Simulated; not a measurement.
`F[C@@H]1C=C[C@H]1F` + H₂ → `FC1C=CC1` + H–F at 500 K and 1 bar (hydrogenolysis of a C–F bond).

Isolated molecules relaxed with PBE0-D4/def2-TZVP; ΔE leaves out vibrations. CCSD(T)/CBS adds triple-zeta CCSD(T) − MP2 to the extrapolated MP2 energy (def2 sets, frozen cores). This one scheme is used for every species.

```tsv
species	CCSD(T)/CBS energy (Eh)	H − E (kJ/mol)	S (J/(mol·K))
`F[C@@H]1C=C[C@H]1F`	-354.13006	226.4	354.2
H₂	-1.17544	41.0	145.5
`FC1C=CC1`	-254.94515	242.1	335.6
H–F	-100.39570	39.4	188.7
```

H − E and S are ideal-gas, rigid-rotor, harmonic terms from PBE0-D4/def2-TZVP, for one conformer and one mirror image of each species. For small species the MP2-based limit differs from directly extrapolated CCSD(T) by up to some mEh (0.8 for H₂); such offsets cancel only in part. 1 Eh = 2625.50 kJ/mol, R = 8.31446 J/(mol·K).

**Question.** By hand: ΔE, ΔH, ΔS and ΔG.

**Answer.** ΔE = (-254.94515) + (-100.39570) − (-354.13006) − (-1.17544) = -0.03535 Eh = -92.8 kJ/mol. Δ(H − E) = 242.1 + 39.4 − 226.4 − 41.0 = 14.1, so ΔH = -78.7 kJ/mol. ΔS = 335.6 + 188.7 − 354.2 − 145.5 = 24.6 J/(mol·K). ΔG = -78.7 − 500 × (24.6)/1000 = -91.0 kJ/mol.

**Question.** By hand: the equilibrium constant, and the temperature at which ΔG would vanish if ΔH and ΔS stayed fixed.

**Answer.** log₁₀ K = −ΔG/(RT ln 10) = 9.5. ΔH and −TΔS have one sign here, so there is no such temperature.

ΔH outweighs TΔS. A doubt of 5 kJ/mol in ΔE shifts log₁₀ K by 0.5 here. Other conformers and mirror images would add mixing entropy, several J/(mol·K) or more a flexible species. These are equilibria of isolated gas molecules and say nothing of rates. Largest T1 diagnostic: 0.011 (customary marks: 0.02 for closed shells, 0.045 for open ones).

Wall-clock times of runs on species here (2 to 10 atoms): PBE0-D4/def2-TZVP relaxation (4 runs), 0.15 to 47 s each; PBE0-D4/def2-TZVP vibrational analysis (4 runs), 0.15 s to 3.6 min each. They ran on 2 to 4 threads of Intel Xeon Platinum 8488C (where recorded). Some hosts were shared with other jobs. The program was a development build.
